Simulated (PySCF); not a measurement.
Screening by computed properties: pick the candidate that meets the target.

Species are written as SMILES; each is one conformer at its optimised geometry, gas phase, non-relativistic unless stated. Electronic properties by PySCF.

Dipoles, sizes and rotational constants follow the conformer. The torsions of the flexible species, by atom-mapped SMILES:
- `[F:1][C:2]([F:3])([F:4])[P:5]1[CH2:6][CH2:7][CH2:8]1`: F1–C2–P5–C6 -38°
- `[CH2:1]=[N:2][C:3](=[CH2:4])[F:5]`: C1–N2–C3–C4 180°
- `[O:1]=[CH:2][O:3][CH2:4][C:5]([F:6])([F:7])[Cl:8]`: O1–C2–O3–C4 -2°, C2–O3–C4–C5 -109°, O3–C4–C5–F6 -175°
- `[CH3:1]/[CH:2]=[P:3]/[CH2:4][C:5]([F:6])([F:7])[F:8]`: C2–P3–C4–C5 86°, P3–C4–C5–F6 54°
- `[F:1][SiH2:2][PH:3][SiH2:4][CH:5]([F:6])[F:7]`: F1–Si2–P3–Si4 -55°, Si2–P3–Si4–C5 -84°, P3–Si4–C5–F6 179°

(1) Wanted: smallest rotational constant between 0.8 GHz and 0.9 GHz (GFN2-xTB) and dipole moment above 2 D (B3LYP/def2-SVPD), at GFN2-xTB geometries. Which candidate meets both?
A. `F[SiH2]P[SiH2]C(F)F`
B. `O=COCC(F)(F)Cl`
C. `O=S=O`
D. `C=NC(=C)F`
E. `P(=C\C)/CC(F)(F)F`
F. `FC(F)(F)P1CCC1`

(2) Wanted: HOMO–LUMO gap below 5.5 eV (B3LYP/def2-SVPD) and HOMO energy above -8 eV (B3LYP/def2-SVPD), at GFN2-xTB geometries. Which candidate meets both?
A. `FC(F)(F)P1CCC1`
B. `C=NC(=C)F`
C. `O=COCC(F)(F)Cl`
D. `O=S=O`

(3) Wanted: electronic spatial extent ⟨r²⟩ about the centre of nuclear charge between 1200 bohr² and 1500 bohr² (B3LYP/def2-SVPD) and static isotropic polarisability above 55 au (B3LYP/def2-SVPD), at GFN2-xTB geometries. Which candidate meets both?
A. `F[SiH2]P[SiH2]C(F)F`
B. `O=COCC(F)(F)Cl`
C. `P(=C\C)/CC(F)(F)F`
D. `O=S=O`
E. `C=NC(=C)F`
F. `FC(F)(F)P1CCC1`

Results:

(1) E. Computed values:
```
            species  smallest rotational constant  dipole moment
F[SiH2]P[SiH2]C(F)F                     0.694 GHz         2.31 D
  P(=C\C)/CC(F)(F)F                     0.873 GHz         2.65 D
     O=COCC(F)(F)Cl                     0.980 GHz         2.11 D
     FC(F)(F)P1CCC1                     1.342 GHz         2.83 D
          C=NC(=C)F                     3.217 GHz         0.56 D
              O=S=O                     8.920 GHz         1.86 D
```

(2) B. Computed values:
| species | HOMO–LUMO gap | HOMO energy |
| --- | --- | --- |
| C=NC(=C)F | 5.37 eV | -7.28 eV |
| O=S=O | 5.58 eV | -9.52 eV |
| FC(F)(F)P1CCC1 | 6.81 eV | -7.17 eV |
| O=COCC(F)(F)Cl | 7.86 eV | -8.75 eV |

(3) C. Computed values:
| species | electronic spatial extent ⟨r²⟩ about the centre of nuclear charge | static isotropic polarisability |
| --- | --- | --- |
| O=S=O | 154 bohr² | 25.2 au |
| C=NC(=C)F | 385 bohr² | 50.6 au |
| FC(F)(F)P1CCC1 | 1002 bohr² | 72.5 au |
| O=COCC(F)(F)Cl | 1145 bohr² | 60.3 au |
| P(=C\C)/CC(F)(F)F | 1322 bohr² | 79.0 au |
| F[SiH2]P[SiH2]C(F)F | 1624 bohr² | 94.6 au |

Time and hardware: 6 timed runs behind this (TDDFT B3LYP/def2-SVPD; inputs of 3 to 14 atoms) took 2.1 to 93 s of wall time each (median 40 s), on one thread of Arm Neoverse N1 or Arm Neoverse V1 (where recorded). Some hosts were shared with other jobs, which can slow a run.
